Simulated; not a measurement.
**Molecular dynamics of H$_{2}$MgS**

The input (input.yaml):

```yaml
crystal:
  periodic: [false, false, false]
  atoms:
    - { symbol: Mg, position_ang: [-0.028812, -0.787627, 0.28301] }
    - { symbol: S, position_ang: [-0.578425, 1.011891, -1.099108] }
    - { symbol: H, position_ang: [0.342171, -2.114584, 1.269257] }
    - { symbol: H, position_ang: [0.320565, 1.83002, -0.473459] }
basis:
  gaussian: { orbitals: def2-SVP }
hamiltonian:
  xc: blyp
  dispersion: d4
md:
  timestep: 0.5
  n_steps: 166
  ensemble: nve
  temperature: 700.0
  initial_velocities: maxwell_boltzmann
  seed: 570684
```

Run as:

```bash
$ dft run input.yaml --threads 1 --pin off --max-ram 2048MiB --backend cpu --events-out ev --progress --plain --runs-dir out
```

It starts from a relaxed structure.

Output, in part (step lines, the closing report, with atoms numbered from 0):

```
md step     0: t =     0.00 fs  T =   700.0 K  F+E_penalty+E_count = -16307.78934443 eV  E_kin = 0.180964 eV  conserved = -16307.60838043 eV  (22 SCF iters)
[... lines left out ...]
Total energy: -16307.66460178 eV, -599.2956203833 hartree
Atom 0 at    -0.038592    -0.790017     0.263342 Å, force     0.252796     0.206160     0.317493 eV/Å
Atom 1 at    -0.564157     1.000469    -1.079030 Å, force    -0.339996     0.344175    -0.581200 eV/Å
Atom 2 at     0.341137    -2.005405     1.357549 Å, force    -0.012129    -0.183833     0.007963 eV/Å
Atom 3 at     0.103608     2.141752    -0.726114 Å, force     0.099328    -0.366501     0.255744 eV/Å
Dipole moment:     0.102665    -0.055239     0.083132 e Å
```

The steps, from the saved trajectory:

| time (fs) | T (K) | potential energy less start (eV) | conserved less start (meV/atom) |
| --- | --- | --- | --- |
| 0.0 | 700 | 0.000 | 0.00 |
| 2.5 | 606 | 0.024 | 0.02 |
| 5.0 | 440 | 0.067 | 0.05 |
| 7.5 | 354 | 0.090 | 0.05 |
| 10.0 | 318 | 0.099 | 0.02 |
| 12.5 | 204 | 0.128 | 0.02 |
| 15.0 | 41 | 0.171 | 0.06 |
| 17.5 | 38 | 0.171 | 0.06 |
| 20.0 | 175 | 0.136 | 0.02 |
| 22.5 | 244 | 0.118 | 0.03 |
| 25.0 | 275 | 0.110 | 0.05 |
| 27.5 | 392 | 0.080 | 0.05 |
| 30.0 | 569 | 0.034 | 0.02 |
| 32.5 | 664 | 0.009 | 0.00 |
| 35.0 | 588 | 0.029 | 0.03 |
| 37.5 | 487 | 0.055 | 0.05 |
| 40.0 | 462 | 0.062 | 0.02 |
| 42.5 | 354 | 0.090 | 0.02 |
| 45.0 | 160 | 0.140 | 0.05 |
| 47.5 | 52 | 0.168 | 0.06 |
| 50.0 | 103 | 0.155 | 0.05 |
| 52.5 | 229 | 0.122 | 0.02 |
| 55.0 | 284 | 0.108 | 0.03 |
| 57.5 | 318 | 0.099 | 0.06 |
| 60.0 | 487 | 0.055 | 0.03 |
| 62.5 | 626 | 0.019 | 0.00 |
| 65.0 | 582 | 0.031 | 0.03 |
| 67.5 | 464 | 0.061 | 0.05 |
| 70.0 | 400 | 0.078 | 0.05 |
| 72.5 | 387 | 0.081 | 0.02 |
| 75.0 | 294 | 0.105 | 0.02 |
| 77.5 | 117 | 0.151 | 0.06 |
| 80.0 | 91 | 0.158 | 0.06 |
| 82.5 | 200 | 0.129 | 0.02 |

The run went to its last step. The conserved energy stayed within 0.073 meV per atom of its start (net change 0.017 meV per atom), so the integration is sound. The temperature averaged 0.43 of the 700 K drawn at the start: a run that starts near a minimum puts about half its kinetic energy into the potential. A run of 0.083 ps of so small a system gives no equilibrium averages.

The same pairs are bonded in the first frame and the last. Pairs count as bonded within 1.25 times the sum of covalent radii (0.12 Å more for H–H).

Last frame:

```xyz
4
Properties=species:S:1:pos:R:3
Mg -0.039 -0.790 0.263
S -0.564 1.000 -1.079
H 0.341 -2.005 1.357
H 0.104 2.142 -0.726
```

Run time: 72 s on 1 CPU thread of a shared host.
